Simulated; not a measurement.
# What a trial cell of Sc2Al3Ru relaxes into

Method: DFT PBE, scalar-relativistic, plane waves, PAW. Cutoff 420 eV, Γ-centred k mesh, Gaussian smearing, no spin polarisation in the final step.

The start puts Sc2Al3Ru on the sites of a reported ScCo3B2 cell (P6/mmm, No. 191), with Ru in place of Sc, Sc in place of B, Al in place of Co, at a guessed volume.

```
Sc Al Ru
1.0
     5.78673    0.00000    0.00000
    -2.89336    5.01145    0.00000
     0.00000    0.00000    3.52364
Sc Al Ru
2 3 1
Direct
  0.33333 0.66667 0.00000
  0.66667 0.33333 0.00000
  0.50000 0.00000 0.50000
  0.50000 0.50000 0.50000
  0.00000 0.50000 0.50000
  0.00000 0.00000 0.00000
```

Cell and atoms relax at zero pressure; the relaxation can't lower the symmetry of the start. After a coarse first stage the cell is made exact in the group found at 0.06 Å.

Energies over the elements count from the elements' standard structures at the same level, with no empirical corrections.

Problem. Describe the relaxed structure.

Solution. It keeps P6/mmm (No. 191), but not the shape of the type it started on. Conventional cell: a = 5.207 Å, c = 4.960 Å. Sc has 6 Al at 2.90 Å, 3 Ru at 3.01 Å and 3 Sc at 3.01 Å; Al has 4 Al at 2.60 Å and 4 Sc at 2.90 Å; Ru is coordinated by 6 Sc at 3.01 Å (next Al at 3.60 Å).

```xyz
6
Lattice="5.2067 0.0000 0.0000 -2.6033 4.5091 0.0000 0.0000 0.0000 4.9599" Properties=species:S:1:pos:R:3 pbc="T T T"
Sc    0.0000    3.0061    0.0000
Sc    2.6033    1.5030    0.0000
Al    2.6033    0.0000    2.4800
Al    1.3017    2.2546    2.4800
Al   -1.3017    2.2546    2.4800
Ru    0.0000    0.0000    0.0000
```

Problem. What are its volume, energy, density and gap?

Solution. The volume per atom is 19.41 Å³ and the density is 3.88 g/cm³. The energy over the elements is 0.19 eV/atom. The gap on the 12×12×8 mesh is 0 eV (a metal).

The final run used a 12×12×8 mesh on its 6-atom cell and 0.10 eV smearing. For metals, differences of a few meV/atom aren't resolved. Symmetry constrained the relaxation, so the result can be a saddle point. The steps took of the order of 110 core-seconds in all.

Cost: 4 runs of about 1.9 core-minutes in all, on Arm Neoverse V2 (shared hosts).